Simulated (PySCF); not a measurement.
C₄H₄O₂: full NMR table

```yaml
Formula: C4H4O2
SMILES: C#CC(=O)OC
Point_group_of_the_computed_structure: Cs
Degrees_of_unsaturation: 3
Carbon_signals: 4
Proton_signals: 2
```

Mapped SMILES: `[CH:1]#[C:2][C:3](=[O:4])[O:5][CH3:6]`; H(Xn) means a hydrogen on atom n.

All values are calculated (PySCF 2.14): PBE0-D3(BJ)/def2-TZVP geometry, B97-2/pcSseg-2 with gauge-including orbitals. Averaged over atoms made equivalent by symmetry, fast rotation or ring inversion, no solvent, one conformer, non-relativistic.

Chemical shifts δ = σref − σ; ¹H and ¹³C against TMS; ¹⁷O against H2O, all at this level.

| carbon | δC, type | δH (multiplicity) | HMBC from (2–3 bonds) | span of the C tensor (ppm) |
| --- | --- | --- | --- | --- |
| C1 | 79.0, CH | 2.31 (s) | – | 202 |
| C2 | 79.3, C | – | H(C1) | 288 |
| C3 | 160.0, C | – | H(C6), H(C1) | 151 |
| C6 | 55.4, CH3 | 3.66 (s) | – | 77 |

Other nuclei:
```tsv
atoms	nucleus	environment	δ (ppm)	σ (ppm)
O4	¹⁷O	ester carbonyl oxygen	436.2	-108.6
O5	¹⁷O	ester alkoxy oxygen	194.9	132.8
```

- Carbon types of the structure: 2 × C, 1 × CH, 1 × CH3, which accounts for all hydrogens.
- δC 160.0: ester carbonyl carbon; it is a carbonyl in resonance with an O or N lone pair, the region of acids, esters and amides.
- δC 79.3: alkyne carbon; the triple bond shields along its axis, which puts it between sp3 and sp2 carbons.
- δC 79.0: terminal alkyne carbon; the triple bond shields along its axis, which puts it between sp3 and sp2 carbons.
- δH 3.66: hydrogen on a methyl carbon bonded to O; its carbon carries O, an electronegative neighbour.
- δH 2.31: hydrogen on a terminal alkyne carbon; it lies on the axis of the triple bond, in its shielding cone.

Shifts are as computed. Against solution values, carbons near 30 ppm lie about +3 ppm off and those near 130 ppm about +7 ppm. Of 1211 compounds with measured shifts, 218 miss one by over three times the rms of a fit or turn the order of signals round; such compounds aren't used in these exercises. Unscaled 17O shifts of doubly bonded oxygen tend to come out too high, by tens of ppm or more. Experimental scales use liquid or dissolved standards, which lie at an offset from isolated H2O (liquid H2O: subtract about 36 ppm). No couplings were computed; multiplicities are counted from neighbouring protons, with m where these are inequivalent, close in shift, in a saturated or five-membered ring or joined by F or P, and br s for small geminal =CH2 splittings.

Cost: the B97-2/pcSseg-2 NMR shielding run behind this (10 atoms in its input) needed 49 s of wall time on one thread of Arm Neoverse N1, with a peak memory of 0.93 GiB. The host was shared, so the time is rough.
